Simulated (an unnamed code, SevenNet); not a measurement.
**Volume per atom of 1T (CdI2-type) PtS2 at several levels of theory**

No measured value is used here.

| level (code) | value (Å³/atom) |
|---|---|
| SevenNet-0 (SevenNet) | 21.37 |
| PBE (unnamed code) | 24.04 |
| PBE-D4 (unnamed code) | 17.36 |
| r²SCAN+SOC (unnamed code) | 20.44 |
| HSE06 (unnamed code) | 23.29 |

Density-functional levels without +SOC have no spin–orbit coupling. PBE, r²SCAN+SOC, HSE06: the cell comes from a level without a dispersion term, which matters for the spacing of layers, chains or molecules. Cutoffs and k meshes differ between the levels. The unnamed code's density-functional and Hartree–Fock values are scalar-relativistic unless marked +SOC, with PAW data made under PBE.

Machine-learned potentials (SevenNet-0) are trained on DFT data, which may include these solids.

The unnamed code is a program for electronic structure.
